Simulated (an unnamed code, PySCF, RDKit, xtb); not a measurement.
# Solving PNH3S−, step by step

Task: start from the formula PNH3S− (charge -1), draw up candidate structures, narrow them down in stages, and characterise the one that lies lowest at 298.15 K.

Plan: many cheap relaxations first (GFN2-xTB), then density-functional screening, relaxation at r2SCAN-D4/def2-SVPD, vibrations and a final energy. The numbers are computed, not measured.

7 further runs of the same task are left out: 7 set aside as unsound or not needed.

### 1 Possible bonding patterns

All bonding patterns within simple valence rules are listed by program: one Lewis structure each, at most two rings and one unusual centre or charged pair. O–O, O–halogen and N–halogen bonds and N–N–N chains are not drawn. That gives 15 candidates.

c018 [NH-][P@H]S; c032 [P@H3+][N-][S-]; c038 N=[SH][PH-]; c063 [NH3+][P-][S-]; c221 [PH-]NS; c224 N[P@H][S-]; c401 N[P-]S; c404 PN[S-]; c451 NS[PH-]; c576 N[SH]=[P-]; c728 [NH-]SP; c732 [PH-][NH2+][S-]; c736 P[N-]S; c840 [N-]=[SH]P; c949 [NH-][P@H2+][S-].

Candidates are built by distance geometry, with a force field where one applies, in up to four conformers (letters a to d). 10 starts with atoms placed at random are added, to find patterns that the rules miss.

### 2 Cheap relaxation of all starts

All 25 starts are relaxed the same way. One of them, c038a (enumerated, embedded by distance geometry and MMFF94), in full:

Contents of start.xyz:

```xyz
6
c038a
N     -0.572806    -0.566665     2.367770
P      0.976309     0.987888     0.497342
S      1.013126    -0.640264     1.807896
H     -0.757224     0.435311     2.671092
H      0.907565    -1.706382     0.917619
H     -0.358404     1.255743     0.679002
```

On the command line:

```bash
$ xtb start.xyz --gfn 2 --opt --chrg -1
```

What it wrote, cut to the lines that bear on the results:

```text
* xtb version 6.7.1
[...]
          :  # basis functions                  27          :
[...]
          :  # electrons                        20          :
[...]
          :  Hamiltonian                  GFN2-xTB          :
[...]
          :  net charge                         -1          :
          :  unpaired electrons                  0          :
[...]
   *** convergence criteria satisfied after 11 iterations ***
[...]
   *** GEOMETRY OPTIMIZATION CONVERGED AFTER 19 ITERATIONS ***
[...]
   *** convergence criteria satisfied after 3 iterations ***
[...]
         ::                     SUMMARY                     ::
         :::::::::::::::::::::::::::::::::::::::::::::::::::::
         :: total energy             -10.351194008138 Eh    ::
         :: gradient norm              0.000672922043 Eh/a0 ::
         :: HOMO-LUMO gap              2.606170917482 eV    ::
         ::.................................................::
         :: SCC energy               -10.406221007556 Eh    ::
         :: -> isotropic ES            0.134215548167 Eh    ::
         :: -> anisotropic ES         -0.009720098021 Eh    ::
         :: -> anisotropic XC          0.007980784972 Eh    ::
         :: -> dispersion             -0.003907071657 Eh    ::
         :: repulsion energy           0.055026999418 Eh    ::
         :: add. restraining           0.000000000000 Eh    ::
         :: total charge              -1.000000000000 e     ::
         :::::::::::::::::::::::::::::::::::::::::::::::::::::
[...]
        10        2.0000           -0.1447303              -3.9383 (HOMO)
        11                         -0.0489552              -1.3321 (LUMO)
[...]
     #   Z          covCN         q      C6AA      α(0)
     1   7          1.774    -0.454    32.907     8.495
     2  15          1.896    -0.836   228.310    28.545
     3  16          2.770     0.007   140.791    19.971
     4   1          0.878     0.088     1.907     2.162
     5   1          0.920     0.115     1.652     2.010
     6   1          0.978     0.081     1.967     2.192
[...]
     #   Z sym  total        # sym  WBO       # sym  WBO       # sym  WBO
 ---------------------------------------------------------------------------
     1   7      2.773 --     3      1.571     4      0.954     2      0.222
     2  15      2.224 --     3      0.989     6      0.977     1      0.222
     3  16      3.516 --     1      1.571     2      0.989     5      0.916
     4   1      0.992 --     1      0.954
     5   1      0.987 --     3      0.916
     6   1      0.994 --     2      0.977
 ---------------------------------------------------------------------------
[...]
molecular dipole:
                 x           y           z       tot (Debye)
 q only:       -1.245      -1.536      -2.012
   full:       -1.341      -1.220      -2.144       7.136
molecular quadrupole (traceless):
[...]
          | TOTAL ENERGY              -10.351194008138 Eh   |
          | GRADIENT NORM               0.000672922043 Eh/α |
          | HOMO-LUMO GAP               2.606170917482 eV   |
           -------------------------------------------------
[...]
```

### 3 The minima found

24 of the 25 relaxations converged; 4 ended on a minimum already found. 20 distinct structures remain:

```csv
label,start,SMILES after,spin,energy (kcal/mol),note
c949a,drawn,[NH-][P@H2+][S-],singlet,0.0,
c224a,drawn,N[P@H][S-],singlet,3.4,
c741,random,N[P@H][S-],singlet,5.5,
c797,random,[NH-][P@H]S,singlet,19.1,
c909,random and drawn,[NH-][P@H]S,singlet,22.6,
c031,random,[H]/N=P\[S-].[H][H],singlet,28.4,fell apart
c401a,drawn,N[P-]S,singlet,33.5,
c404a,drawn and random,PN[S-],singlet,36.8,
c032a,drawn,[H][P@TB14]1([H])([H])[N-]S1,singlet,41.7,bonds changed
c736a,drawn,P[N-]S,singlet,44.3,
c063a,drawn,N.[P-]=S,singlet,46.1,fell apart
c166,random and drawn,[H]/N=P/[H].[SH-],singlet,48.2,fell apart
c451a,drawn,NS[PH-],singlet,49.9,
c892,random,[H]/N=P\[H].[SH-],singlet,52.4,fell apart
c728a,drawn,[NH-]SP,singlet,55.9,
c732a,drawn,[PH-][NH2+][S-],singlet,68.8,
c038a,drawn,N=[SH][PH-],singlet,80.1,
c576a,drawn,N[SH]=[P-],singlet,90.7,
c840a,drawn,[H].[N][S][PH2] ‡,singlet,92.9,loosely bound
c888,random,[NH2][SH].[P] ‡,singlet,117.3,fell apart
```

‡ marks the bonded skeleton alone, with all bonds drawn single: no Lewis structure was assigned that passes a check against the bond lengths.

### 4 Single points on the low minima

A choice of the minima (the low ones first, few conformers of a pattern, up to a cap) and the lowest that fell apart get a single point at r2SCAN-D4/def2-SVPD on the tight-binding geometry, and one at HF/STO-3G for comparison. The lowest singlets are also tried as triplets at the same geometry (label ending in t). The first, c949a:

Contents of input.yaml:

```yaml
crystal:
  periodic: [false, false, false]
  atoms:
    - {symbol: N, position_ang: [-0.533568, 1.058888, 1.240233]}
    - {symbol: P, position_ang: [0.452188, -0.132749, 1.488231]}
    - {symbol: S, position_ang: [-0.084283, -1.735777, 2.477500]}
    - {symbol: H, position_ang: [-1.478170, 0.758465, 1.450200]}
    - {symbol: H, position_ang: [1.640782, 0.401555, 2.032725]}
    - {symbol: H, position_ang: [1.105668, -0.563767, 0.296998]}
basis:
  gaussian:
    orbitals: def2-SVPD
total_charge: -1
hamiltonian:
  xc: {name: r2SCAN}
  dispersion: d4
scf:
  lower_state_search: "off"
```

On the command line:

```bash
$ dft run input.yaml --threads 1 --pin off --max-ram 2610MiB --events-out events.jsonl --progress --plain --runs-dir runs
```

What it wrote, cut to the lines that bear on the results:

```text
Warning: RAYON_NUM_THREADS=1 ignored (pool sized by the plan → 1); use --threads N
Functional definition: r2SCAN
  name "r2SCAN"
[...]
870 factors; their error is unknown
[...]
mean field -21654.91345619 eV, -795.8033912873 hartree, gradient 4.4e-6 eV, S^2 0.000000; 0 other end points of the search recorded, 0 dependent functions left out
reference -21654.91346993 eV, -795.8033917924 hartree; 21, 21 occupied and 74, 74 virtual orbitals, 870 factors
Total energy: -21654.94940954 eV, -795.8047125487 hartree
Checks for a lower state left out: stability, starts, cluster_reference, orbital_swaps, neighbouring_geometries, increment
```

Run time: 2.3 s. Hardware: 1 thread of Arm Neoverse V1, shared host.

Relative energies in kcal/mol, each column from its lowest structure that stays in one piece:

```csv
label,SMILES,spin,GFN2-xTB,HF/STO-3G,r2SCAN-D4/def2-SVPD
c224a,N[P@H][S-],singlet,3.4,0.0,0.0
c741,N[P@H][S-],singlet,5.5,4.8,3.8
c949a,[NH-][P@H2+][S-],singlet,0.0,63.1,11.5
c031,[H]/N=P\[S-].[H][H],singlet,28.4,50.5,18.3
c909,[NH-][P@H]S,singlet,22.6,32.6,24.6
c797,[NH-][P@H]S,singlet,19.1,31.7,26.5
c224at,N[P@H][S-],triplet,–,–,80.0
c949at,[NH-][P@H2+][S-],triplet,–,–,120.1
```

### 5 Refinement at r2SCAN-D4/def2-SVPD

3 candidates are relaxed at r2SCAN-D4/def2-SVPD (chosen among the lowest in one piece). The first, c224a:

Contents of input.yaml:

```yaml
crystal:
  periodic: [false, false, false]
  atoms:
    - {symbol: N, position_ang: [-0.121994, -0.303100, 0.621473]}
    - {symbol: P, position_ang: [0.726859, 0.767777, 1.720090]}
    - {symbol: S, position_ang: [1.009180, -0.311012, 3.364882]}
    - {symbol: H, position_ang: [0.557862, -0.746127, 0.008304]}
    - {symbol: H, position_ang: [-0.548435, -1.042549, 1.181221]}
    - {symbol: H, position_ang: [-0.481536, 1.458624, 2.028739]}
basis:
  gaussian:
    orbitals: def2-SVPD
total_charge: -1
hamiltonian:
  xc: r2scan
  dispersion: d4
scf:
  lower_state_search: "off"
relax:
  f_tol: 0.003
```

On the command line:

```bash
$ dft run input.yaml --threads 1 --pin off --max-ram 2610MiB --events-out events.jsonl --progress --plain --runs-dir runs
```

What it wrote, cut to the lines that bear on the results:

```text
Warning: RAYON_NUM_THREADS=1 ignored (pool sized by the plan → 1); use --threads N
[...]
Functional definition: r2SCAN
  name "r2SCAN"
[...]
870 factors; their error is unknown
[...]
mean field -21655.41496315 eV, -795.8218213282 hartree, gradient 7.5e-6 eV, S^2 0.000000; 0 other end points of the search recorded, 0 dependent functions left out
[...]
reference -21655.41497592 eV, -795.8218217977 hartree; 21, 21 occupied and 74, 74 virtual orbitals, 870 factors
relax step   1: F+E_penalty+E_count = -21655.44811888 eV  Δ(F+E_penalty+E_count) = +0.000e0 eV  max|allowed force component| = 1.740e0 eV/Å  Δτ_max = 0.0000 Å  (16 SCF iters, accepted)
[...]
relax step   3: F+E_penalty+E_count = -21655.57530284 eV  Δ(F+E_penalty+E_count) = -2.393e-2 eV  max|allowed force component| = 1.602e-1 eV/Å  Δτ_max = 0.0384 Å  (19 SCF iters, accepted)
[...]
relax step  10: F+E_penalty+E_count = -21655.58059337 eV  Δ(F+E_penalty+E_count) = -3.286e-6 eV  max|allowed force component| = 2.116e-3 eV/Å  Δτ_max = 0.0006 Å  (13 SCF iters, accepted)
Total energy: -21655.58060608 eV, -795.8279085937 hartree
Atom 0 at    -0.110140    -0.290889     0.550082 Å, force    -0.000069    -0.000945    -0.000098 eV/Å
Atom 1 at     0.710273     0.802849     1.708145 Å, force     0.000127     0.002116    -0.001010 eV/Å
Atom 2 at     1.125442    -0.311868     3.412760 Å, force     0.000146    -0.001144     0.000934 eV/Å
Atom 3 at     0.616986    -0.844502     0.096105 Å, force     0.000307     0.000171     0.000009 eV/Å
Atom 4 at    -0.663046    -0.967145     1.084966 Å, force    -0.000622    -0.000395    -0.000013 eV/Å
Atom 5 at    -0.537579     1.435169     2.072652 Å, force     0.000112     0.000197     0.000178 eV/Å
Dipole moment:    -0.266478    -0.077643    -0.565593 e Å
Checks for a lower state left out: stability, starts, cluster_reference, orbital_swaps, neighbouring_geometries, increment
```

It took 31 s on 1 thread of Arm Neoverse V1, shared host.

Energy change by step (eV): 0.0000, -0.1033, -0.1272, -0.1294, -0.1311, -0.1323, -0.1324, -0.1325, -0.1325, -0.1325.

After the run. Bond lengths: N1–P2 1.792 Å, P2–S3 2.079 Å, N1–H4 1.020 Å, N1–H5 1.024 Å, P2–H6 1.446 Å. Angles: N1–P2–S3 107.1°, N1–P2–H6 92.0°, S3–P2–H6 101.5°, P2–N1–H4 107.0°, P2–N1–H5 108.2°, H4–N1–H5 105.0°.

### 6 Ranking at r2SCAN-D4/def2-SVPD

```csv
label,spin,r2SCAN-D4/def2-SVPD (kcal/mol),"r2SCAN-D4/def2-SVPD, relaxed (kcal/mol)",time
c224a,singlet,0.0,0.0,31 s
c741,singlet,3.8,3.9,27 s
c949a,singlet,11.5,11.3,33 s
```

c224a: Bond lengths: N1–P2 1.792 Å, P2–S3 2.079 Å, N1–H4 1.020 Å, N1–H5 1.024 Å, P2–H6 1.446 Å. Angles: N1–P2–S3 107.1°, N1–P2–H6 92.0°, S3–P2–H6 101.5°, P2–N1–H4 107.0°, P2–N1–H5 108.2°, H4–N1–H5 105.0°.

c741: Bond lengths: N1–P2 1.789 Å, P2–S3 2.065 Å, P2–H4 1.463 Å, N1–H5 1.022 Å, N1–H6 1.022 Å. Angles: N1–P2–S3 102.8°, N1–P2–H4 98.1°, S3–P2–H4 100.3°, P2–N1–H5 110.6°, P2–N1–H6 110.8°, H5–N1–H6 108.7°.

c949a: Bond lengths: N1–P2 1.607 Å, P2–S3 2.028 Å, N1–H4 1.022 Å, P2–H5 1.429 Å, P2–H6 1.451 Å. Angles: N1–P2–S3 124.7°, N1–P2–H5 103.5°, N1–P2–H6 114.4°, S3–P2–H5 109.8°, S3–P2–H6 103.8°, P2–N1–H4 110.1°, H5–P2–H6 97.3°.

### 7 Harmonic analysis of the finalists

The lowest few in one piece go on as finalists. Harmonic vibrations at r2SCAN-D4/def2-SVPD test each finalist and give the zero-point energy and the thermal terms. The first, c224a:

Contents of input.yaml:

```yaml
crystal:
  periodic: [false, false, false]
  atoms:
    - symbol: "N"
      position_ang: [-0.110140, -0.290889, 0.550082]
    - symbol: P
      position_ang: [0.710273, 0.802849, 1.708145]
    - symbol: S
      position_ang: [1.125442, -0.311868, 3.412760]
    - symbol: H
      position_ang: [0.616986, -0.844502, 0.096105]
    - symbol: H
      position_ang: [-0.663046, -0.967145, 1.084966]
    - symbol: H
      position_ang: [-0.537579, 1.435169, 2.072652]
basis:
  gaussian:
    orbitals: def2-SVPD
total_charge: -1
scf:
  lower_state_search: "off"
phonons: {}
hamiltonian:
  xc: {name: r2SCAN}
  dispersion: d4
```

On the command line:

```bash
$ dft run input.yaml --threads 1 --pin off --max-ram 2610MiB --events-out events.jsonl --progress --plain --runs-dir runs
```

What it wrote, cut to the lines that bear on the results:

```text
Warning: RAYON_NUM_THREADS=1 ignored (pool sized by the plan → 1); use --threads N
Functional definition: r2SCAN
  name "r2SCAN"
[...]
870 factors; their error is unknown
[...]
mean field -21655.54761359 eV, -795.8266961419 hartree, gradient 3.0e-6 eV, S^2 0.000000; 0 other end points of the search recorded, 0 dependent functions left out
[...]
reference -21655.54762633 eV, -795.8266966102 hartree; 21, 21 occupied and 74, 74 virtual orbitals, 870 factors
[...]
870 factors; their error is unknown
mean field -21655.54748273 eV, -795.8266913331 hartree, gradient 1.9e-6 eV, S^2 0.000000; 0 other end points of the search recorded, 0 dependent functions left out
[...]
reference -21655.54749547 eV, -795.8266918014 hartree; 21, 21 occupied and 74, 74 virtual orbitals, 870 factors
[...]
870 factors; their error is unknown
[...]
reference -21655.54761358 eV, -795.8266961417 hartree; 21, 21 occupied and 74, 74 virtual orbitals, 870 factors
Total energy: -21655.58060150 eV, -795.8279084252 hartree
Atom 0 at    -0.110140    -0.290889     0.550082 Å, force    -0.000104    -0.001006    -0.000092 eV/Å
Atom 1 at     0.710273     0.802849     1.708145 Å, force     0.000203     0.002108    -0.000889 eV/Å
Atom 2 at     1.125442    -0.311868     3.412760 Å, force     0.000116    -0.001096     0.000799 eV/Å
Atom 3 at     0.616986    -0.844502     0.096105 Å, force     0.000324     0.000150     0.000023 eV/Å
Atom 4 at    -0.663046    -0.967145     1.084966 Å, force    -0.000619    -0.000372    -0.000039 eV/Å
Atom 5 at    -0.537579     1.435169     2.072652 Å, force     0.000080     0.000217     0.000198 eV/Å
Dipole moment:    -0.266478    -0.077641    -0.565595 e Å
Vibrations: 242.26 278.45 524.94 638.22 779.07 818.96 902.19 1071.60 1570.51 2216.02 3432.91 3542.65 cm⁻¹, zero-point energy 0.992975 eV
Checks for a lower state left out: stability, starts, cluster_reference, orbital_swaps, neighbouring_geometries, increment
```

It took 95 s on 1 thread of Arm Neoverse V1, shared host.

### 8 Thermal terms of the finalists

At 298.15 K and 1 atm, ideal gas, rigid rotor and harmonic oscillator:

```csv
label,SMILES,spin,point group,lowest mode (cm⁻¹),zero-point (kcal/mol),G − E (kcal/mol)
c224a,N[P@H][S-],singlet,C1,242,22.9,5.4
c741,N[P@H][S-],singlet,C1,189,22.3,4.7
c949a,[NH-][P@H2+][S-],singlet,C1,255,21.2,3.9
```

Chiral structures get −RT ln 2 for their mirror image.

### 9 Energies at the top level

Each finalist gets a single point at CCSD(T)/def2-SVPD + MP2/def2-TZVPPD - MP2/def2-SVPD.

c224a, CCSD(T)/def2-SVPD:

Contents of input.yaml:

```yaml
crystal:
  periodic: [false, false, false]
  atoms:
    - {symbol: "N", position_ang: [-0.110140, -0.290889, 0.550082]}
    - {symbol: P, position_ang: [0.710273, 0.802849, 1.708145]}
    - {symbol: S, position_ang: [1.125442, -0.311868, 3.412760]}
    - {symbol: H, position_ang: [0.616986, -0.844502, 0.096105]}
    - {symbol: H, position_ang: [-0.663046, -0.967145, 1.084966]}
    - {symbol: H, position_ang: [-0.537579, 1.435169, 2.072652]}
basis:
  gaussian:
    orbitals: def2-SVPD
total_charge: -1
correlation:
  method: ccsd_t
  frozen_orbitals: {S: 5, P: 5, H: 0, "N": 1}
```

On the command line:

```bash
$ dft run input.yaml --threads 1 --pin off --max-ram 2610MiB --events-out events.jsonl --progress --plain --runs-dir runs
```

What it wrote, cut to the lines that bear on the results:

```text
Warning: RAYON_NUM_THREADS=1 ignored (pool sized by the plan → 1); use --threads N
Functional definition: HF
  name "HF"
[...]
893 factors; integrals over basis functions are off by at most 8.7e-4 eV
[...]
mean field -21612.54466978 eV, -794.2463671055 hartree, gradient 8.6e-6 eV, S^2 0.000000; 0 other end points of the search recorded, 0 dependent functions left out
11 core orbitals not correlated: weight in the atoms' cores, before any rotation towards them, 1.000 or more for the frozen orbitals, at most 0.000 for the correlated occupied ones
reference -21612.54466978 eV, -794.2463671055 hartree; 10, 10 occupied and 74, 74 virtual orbitals, 893 factors
second order -12.55401584 eV of doubles, -0.00000000 eV of singles
cycle   1  -13.06696942 eV  change   -5.1e-1 eV  update   9.6e-2
[...]
cycle  10  -13.50854043 eV  change    1.5e-5 eV  update   1.8e-5
perturbative correction -0.53693987 eV, -0.0197321761 hartree
Total energy: -21626.59015007 eV, -794.7625289859 hartree
```

Wall time 6.6 s (1 thread of Arm Neoverse V1, shared host).

### 10 c224a at MP2/def2-TZVPPD

input.yaml, as its differences from that of step 9:

```diff
@@ -3,3 +3,3 @@
   atoms:
-    - {symbol: "N", position_ang: [-0.110140, -0.290889, 0.550082]}
+    - {symbol: N, position_ang: [-0.110140, -0.290889, 0.550082]}
     - {symbol: P, position_ang: [0.710273, 0.802849, 1.708145]}
@@ -11,6 +11,6 @@
   gaussian:
-    orbitals: def2-SVPD
+    orbitals: def2-TZVPPD.json
 total_charge: -1
 correlation:
-  method: ccsd_t
+  method: mp2
   frozen_orbitals: {S: 5, P: 5, H: 0, "N": 1}
```

The basis set def2-TZVPPD is read from a file made from the Basis Set Exchange's data (not shown).

On the command line:

```bash
$ dft run input.yaml --threads 1 --pin off --max-ram 2610MiB --events-out events.jsonl --progress --plain --runs-dir runs
```

What it wrote:

```text
Warning: RAYON_NUM_THREADS=1 ignored (pool sized by the plan → 1); use --threads N
Functional definition: HF
  name "HF"
  exchange = exact_x
  correlation = 0
1081 factors; integrals over basis functions are off by at most 7.1e-4 eV
mean field evaluation 1: about -21618.7683 eV, gradient 2.5e1 eV
mean field evaluation 2: about -21618.9561 eV, gradient 2.5e1 eV
mean field evaluation 4: about -21621.0657 eV, gradient 2.9e0 eV
mean field evaluation 8: about -21621.1248 eV, gradient 3.1e-1 eV
mean field evaluation 16: about -21621.1254 eV, gradient 1.9e-6 eV
mean field -21621.12544570 eV, -794.5617048043 hartree, gradient 1.9e-6 eV, S^2 0.000000; 0 other end points of the search recorded, 0 dependent functions left out
11 core orbitals not correlated: weight in the atoms' cores, before any rotation towards them, 1.000 or more for the frozen orbitals, at most 0.000 for the correlated occupied ones
reference -21621.12544570 eV, -794.5617048043 hartree; 10, 10 occupied and 166, 166 virtual orbitals, 1081 factors
second order -15.31262061 eV of doubles, -0.00000000 eV of singles
Total energy: -21636.43806631 eV, -795.1244332325 hartree
```

Wall time 4.8 s (1 thread of Arm Neoverse V1, shared host).

### 11 c741 at CCSD(T)/def2-SVPD

Contents of input.yaml:

```yaml
crystal:
  periodic: [false, false, false]
  atoms:
    - {symbol: N, position_ang: [-0.181624, 0.717087, -0.913315]}
    - {symbol: P, position_ang: [-0.358003, -0.362282, 0.502803]}
    - {symbol: S, position_ang: [-2.290111, -1.064926, 0.305662]}
    - {symbol: H, position_ang: [-0.555719, 0.667377, 1.522880]}
    - {symbol: H, position_ang: [-1.001361, 1.320618, -1.009224]}
    - {symbol: H, position_ang: [0.648948, 1.305607, -0.818966]}
basis:
  gaussian: {orbitals: def2-SVPD}
total_charge: -1
correlation: {method: ccsd_t, frozen_orbitals: {S: 5, P: 5, H: 0, "N": 1}}
```

On the command line:

```bash
$ dft run input.yaml --threads 1 --pin off --max-ram 2610MiB --events-out events.jsonl --progress --plain --runs-dir runs
```

What it wrote, cut to the lines that bear on the results:

```text
Warning: RAYON_NUM_THREADS=1 ignored (pool sized by the plan → 1); use --threads N
Functional definition: HF
  name "HF"
[...]
893 factors; integrals over basis functions are off by at most 1.1e-3 eV
[...]
mean field -21612.40684740 eV, -794.2413022265 hartree, gradient 9.2e-6 eV, S^2 0.000000; 0 other end points of the search recorded, 0 dependent functions left out
11 core orbitals not correlated: weight in the atoms' cores, before any rotation towards them, 1.000 or more for the frozen orbitals, at most 0.000 for the correlated occupied ones
reference -21612.40684740 eV, -794.2413022265 hartree; 10, 10 occupied and 74, 74 virtual orbitals, 893 factors
second order -12.53023821 eV of doubles, -0.00000000 eV of singles
cycle   1  -13.05429320 eV  change   -5.2e-1 eV  update   9.5e-2
[...]
cycle  10  -13.49453896 eV  change    7.6e-6 eV  update   2.1e-5
perturbative correction -0.53099525 eV, -0.0195137153 hartree
Total energy: -21626.43238161 eV, -794.7567311017 hartree
```

It took 6.3 s on 1 thread of Arm Neoverse V1, shared host.

(Continued in part 2 of 2.)
